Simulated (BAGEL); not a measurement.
# singlet Si2H5O+: a chain of runs

We compute a single-point energy (singlet Si2H5O+, HF/6-31G*), then the energy (doublet Si2H5O, NEVPT2(3,3)/6-31G*), then a single-point energy (doublet Si2H5O, CASPT2(3,3)/6-31G*) of H5OSi2. 

The calculation is run with BAGEL 1.2.2.

3 further runs of the same task are left out: 3 set aside as unsound or not needed.

## 1. The structure to begin with

Si2H5O+ has 8 atoms, charge +1, and is taken as a singlet. SMILES of the parent species: `O[SiH][SiH3]`. The Si3–H6 distance was set to 2.380 Å, away from the relaxed value. That shape belongs to the parent species and isn't relaxed for this state. At this shape a bond of the SMILES string is far longer than usual.

Bond lengths: O1–Si2 1.657 Å, Si2–Si3 2.344 Å, O1–H4 0.959 Å, Si2–H5 1.490 Å, Si3–H7 1.491 Å, Si3–H8 1.489 Å. Angles: O1–Si2–Si3 114.2°, O1–Si2–H5 104.7°, Si3–Si2–H5 113.1°, Si2–O1–H4 116.9°, Si2–Si3–H7 114.5°, Si2–Si3–H8 108.6°, H7–Si3–H8 108.0°. A long bond or contact: Si3–H6 2.380 Å.

## 2. A single-point energy at HF/6-31G(d) (density fitting with svp-jkfit, spherical functions) (run 1)

Input file job.json:

```json
{ "bagel" : [

{
  "title" : "molecule",
  "basis" : "6-31gs.json",
  "df_basis" : "svp-jkfit",
  "angstrom" : true,
  "geometry" : [
    { "atom" : "O", "xyz" : [      -1.454469,       0.729964,      -2.407926 ] },
    { "atom" : "Si", "xyz" : [      -0.435069,       0.925564,      -1.115826 ] },
    { "atom" : "Si", "xyz" : [      -0.211269,      -0.982636,       0.226774 ] },
    { "atom" : "H", "xyz" : [      -2.331369,       0.389964,      -2.221126 ] },
    { "atom" : "H", "xyz" : [       0.853231,       1.373864,      -1.715226 ] },
    { "atom" : "H", "xyz" : [       1.190000,      -0.426800,       2.069000 ] },
    { "atom" : "H", "xyz" : [       0.358431,      -2.168836,      -0.474126 ] },
    { "atom" : "H", "xyz" : [      -1.555669,      -1.357136,       0.746774 ] }
  ]
},

{
  "title" : "hf",
  "charge" : 1
},

{
  "title" : "print",
  "file" : "orbitals.molden",
  "orbitals" : true
}

]}
```

The basis set 6-31G* is read from a file made from the Basis Set Exchange's data (not shown).

On the command line:

```
$ BAGEL_NUM_THREADS=1 BAGEL job.json > job.out
```

Standard output:

```text
* using 1 threads per process

  ===============================================================
  ===============================================================

  *** Geometry ***

  { "atom" : "O", "xyz" : [     -2.748548,      1.379432,     -4.550321 ] },
  { "atom" : "Si", "xyz" : [     -0.822161,      1.749062,     -2.108606 ] },
  { "atom" : "Si", "xyz" : [     -0.399241,     -1.856913,      0.428541 ] },
[... 4 lines of this table left out ...]
  { "atom" : "H", "xyz" : [     -2.939788,     -2.564615,      1.411198 ] },

  Number of auxiliary basis functions:      423

  Since a DF basis is specified, we compute 2- and 3-index integrals:
    o Being stored without compression. Storage requirement is 0.012 GB

  Number of basis functions:       60
  Number of electrons      :       41

    * METHOD: MOLECULE                             0.17

  *** RHF ***

  === Nuclear Repulsion ===
   140.3857376082

      * DIIS with orbital gradients will be used.

  === RHF iteration (6-31gs.json) ===
      0       -654.98533958          0.02539645           0.04
      1       -655.09957777          0.02000645           0.03
      2       -655.19881128          0.00205258           0.04
[... 10 lines of this table left out ...]
     13       -655.20086871          0.00000001           0.03
    * SCF iteration converged.

    * Permanent dipole moment:
           (    0.399603,    -0.735148,    -0.302471) a.u.

    * METHOD: HF                                   0.58

    * METHOD: PRINT                                0.01

  ===============================================================
```

Wall time 0.89 s (1 thread of Arm Neoverse V1, shared host); peak memory 0.15 GiB.

## 3. Doublet neutral Si2H5O: the energy at NEVPT2(3,3)/6-31G(d) (density fitting with svp-jkfit, spherical functions) (run 2)

Input file calc.json:

```json
{ "bagel": [

{
  "title": "molecule",
  "basis": "6-31gs.json",
  "df_basis": "svp-jkfit",
  "angstrom": true,
  "geometry": [
    { "atom": "O", "xyz": [   -1.454469,    0.729964,   -2.407926 ] },
    { "atom": "Si", "xyz": [   -0.435069,    0.925564,   -1.115826 ] },
    { "atom": "Si", "xyz": [   -0.211269,   -0.982636,    0.226774 ] },
    { "atom": "H", "xyz": [   -2.331369,    0.389964,   -2.221126 ] },
    { "atom": "H", "xyz": [    0.853231,    1.373864,   -1.715226 ] },
    { "atom": "H", "xyz": [    1.190000,   -0.426800,    2.069000 ] },
    { "atom": "H", "xyz": [    0.358431,   -2.168836,   -0.474126 ] },
    { "atom": "H", "xyz": [   -1.555669,   -1.357136,    0.746774 ] }
  ]
},
{
  "title": "hf",
  "charge": 1
},
{
  "title": "casscf",
  "nstate": 1,
  "nact": 3,
  "nclosed": 19,
  "nspin": 1,
  "active": [20, 21, 22],
  "maxiter": 200,
  "natocc": true
},
{
  "title": "nevpt2",
  "nstate": 1,
  "nact": 3,
  "nclosed": 19,
  "nspin": 1,
  "active": [20, 21, 22],
  "maxiter": 200,
  "natocc": true,
  "ncore": 11
},
{
  "title": "print",
  "file": "orbitals.molden",
  "orbitals": true
}

]}
```

The basis set 6-31G* is read from a file made from the Basis Set Exchange's data (not shown).

On the command line:

```
$ BAGEL_NUM_THREADS=1 BAGEL calc.json > calc.out
```

Standard output:

```text
* using 1 threads per process

  ===============================================================
  ===============================================================

  *** Geometry ***

  { "atom" : "O", "xyz" : [     -2.748548,      1.379432,     -4.550321 ] },
  { "atom" : "Si", "xyz" : [     -0.822161,      1.749062,     -2.108606 ] },
  { "atom" : "Si", "xyz" : [     -0.399241,     -1.856913,      0.428541 ] },
[... 4 lines of this table left out ...]
  { "atom" : "H", "xyz" : [     -2.939788,     -2.564615,      1.411198 ] },

[... 23 lines left out ...]
    * SCF iteration converged.
[... 1 line left out ...]
    * Permanent dipole moment:
[... 28 lines left out ...]
    * Second-order optimization converged. *
[... 11 lines left out ...]
     * ci vector, state   0, <S^2> = 0.7500
[... 3 lines left out ...]
    * METHOD: CASSCF                               1.91

    * freezing 11 orbitals

  === DF-NEVPT2 calculation ===

    * 3-index integral transformation done
    * assembly done

      NEVPT2 correlation energy:   -0.3119719118      0.06

          (+0)     -0.2586889659
          (+0)'    -0.0077789274
          (+1)     -0.0151422476
          (+1)'    -0.0001119180
          (+2)     -0.0003057022
          (-1)     -0.0282118289
          (-1)'    -0.0002636707
          (-2)     -0.0014686511

      NEVPT2 total energy:       -655.8322069114

    * METHOD: NEVPT2                               0.13

    * METHOD: PRINT                                0.01

  ===============================================================
```

It took 2.9 s on 1 thread of Arm Neoverse V1, shared host; peak memory 0.15 GiB.

## 4. Doublet neutral Si2H5O: a single-point energy at CASPT2(3,3)/6-31G(d) (density fitting with svp-jkfit, spherical functions) (run 3)

Input file input.json:

```json
{ "bagel": [

{
  "title": "molecule",
  "basis": "6-31gs.json",
  "df_basis": "svp-jkfit",
  "angstrom": true,
  "geometry": [
    { "atom": "O", "xyz": [      -1.454469,       0.729964,      -2.407926 ] },
    { "atom": "Si", "xyz": [      -0.435069,       0.925564,      -1.115826 ] },
    { "atom": "Si", "xyz": [      -0.211269,      -0.982636,       0.226774 ] },
    { "atom": "H", "xyz": [      -2.331369,       0.389964,      -2.221126 ] },
    { "atom": "H", "xyz": [       0.853231,       1.373864,      -1.715226 ] },
    { "atom": "H", "xyz": [       1.190000,      -0.426800,       2.069000 ] },
    { "atom": "H", "xyz": [       0.358431,      -2.168836,      -0.474126 ] },
    { "atom": "H", "xyz": [      -1.555669,      -1.357136,       0.746774 ] }
  ]
},

{ "title": "hf", "charge": 1 },

{
  "title": "casscf",
  "nstate": 1,
  "nact": 3,
  "nclosed": 19,
  "charge": 0,
  "nspin": 1,
  "active": [20, 21, 22],
  "maxiter": 200,
  "natocc": true
},

{ "title": "print", "file": "orbitals.molden", "orbitals": true },

{ "title": "smith", "method": "caspt2", "ms": true, "xms": true, "sssr": true, "shift": 0.2, "shift_imag": true, "ncore": 11 }

]}
```

The basis set 6-31G* is read from a file made from the Basis Set Exchange's data (not shown).

On the command line:

```
$ BAGEL_NUM_THREADS=1 BAGEL input.json > input.out
```

Standard output:

```text
* using 1 threads per process

  ===============================================================
  ===============================================================

  *** Geometry ***

  { "atom" : "O", "xyz" : [     -2.748548,      1.379432,     -4.550321 ] },
  { "atom" : "Si", "xyz" : [     -0.822161,      1.749062,     -2.108606 ] },
  { "atom" : "Si", "xyz" : [     -0.399241,     -1.856913,      0.428541 ] },
[... 4 lines of this table left out ...]
  { "atom" : "H", "xyz" : [     -2.939788,     -2.564615,      1.411198 ] },

[... 25 lines left out ...]
    * Permanent dipole moment:
[... 40 lines left out ...]
     * ci vector, state   0, <S^2> = 0.7500
[... 21 lines left out ...]
       #      aibj      arbs      arbi      airj      risj      airs      arst      rist         Etot      error   time
[... 8 lines left out ...]
      ------------------------------------------------------------------------------------------------------------------

    * CASPT2 energy : state  0     -655.8378527600
        w/o shift correction       -655.8355967535
        reference weight              0.8939626260

    * METHOD: SMITH                                0.22

  ===============================================================
```

Run time: 3.3 s. Hardware: 1 thread of Arm Neoverse V1, shared host; peak memory 0.15 GiB.

## 5. Outcome

| quantity | value |
| --- | --- |
| run 1, HF/6-31G*: total energy | -655.20087 Eh |
| run 1, HF/6-31G*: HOMO energy | -14.64 eV |
| run 1, HF/6-31G*: LUMO energy | -6.66 eV |
| run 1, HF/6-31G*: HOMO–LUMO gap | 7.98 eV |
| doublet neutral Si2H5O, run 2: total energy | -655.83221 Eh |
| doublet neutral Si2H5O, run 3: total energy | -655.83785 Eh |
